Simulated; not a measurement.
Input (PBE0/def2-TZVP):

Input:
```yaml
crystal:
  periodic: [false, false, false]
  atoms:
    - {symbol: N, position_ang: [-0.00000000, -0.00000000, -0.13023549]}
    - {symbol: H, position_ang: [0.00000000, 0.00000000, 0.91164840]}
basis:
  gaussian:
    orbitals: def2-TZVP
hamiltonian:
  xc: {name: PBE0}
magnetization: {spin_polarized: true, initial_magnetization: 2}
relax: {f_tol: 0.003, max_steps: 100}
```

End of the output:

```
mean field -1501.50358539 eV, -55.1792390075 hartree, gradient 8.6e-6 eV, S^2 2.006252; 0 other end points of the search recorded, 0 dependent functions left out
the calculation of the forces begins
reference -1501.50360028 eV, -55.1792395544 hartree; 5, 3 occupied and 32, 34 virtual orbitals, 199 factors
relax step   3: F+E_penalty+E_count = -1501.50358539 eV  Δ(F+E_penalty+E_count) = -8.909e-6 eV  max|allowed force component| = 1.237e-4 eV/Å  Δτ_max = 0.0003 Å  (31 SCF iters, accepted)
integrals: 0.00 GiB planned
199 factors; their error is unknown
mean field: 0.07 GiB planned
mean field evaluation 32: about -1501.5035 eV, gradient 1.6e-1 eV
mean field -1501.50358539 eV, -55.1792390075 hartree, gradient 8.6e-6 eV, S^2 2.006252; 1 other end points of the search recorded, 0 dependent functions left out
the calculation of the forces begins
reference -1501.50360028 eV, -55.1792395544 hartree; 5, 3 occupied and 32, 34 virtual orbitals, 199 factors
Total energy: -1501.50360028 eV, -55.1792395544 hartree
Atom 0 at     0.000000    -0.000000    -0.129119 Å, force    -0.000000    -0.000000    -0.000124 eV/Å
Atom 1 at    -0.000000     0.000000     0.910532 Å, force     0.000000     0.000000     0.000124 eV/Å
Dipole moment:    -0.000000     0.000000     0.333678 e Å
```
